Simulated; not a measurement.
Input:

Input:
```yaml
crystal:
  periodic: [false, false, false]
  atoms:
    - {symbol: N, position_ang: [0.00224146, -0.00382052, 0.11155442]}
    - {symbol: H, position_ang: [-0.00202883, 0.95117179, -0.22808750]}
    - {symbol: H, position_ang: [0.80949996, -0.46442426, -0.29287493]}
    - {symbol: H, position_ang: [-0.82316134, -0.46000387, -0.25991854]}
basis:
  gaussian:
    orbitals: def2-TZVPD
hamiltonian:
  xc: {name: wB97X-V}
total_charge: 1
magnetization: {spin_polarized: true, initial_magnetization: 1}
```

**Question.** Predict the final energy.

**Answer.** -56.16175 Eh (wB97X-V/def2-TZVPD). The basis has 64 functions.
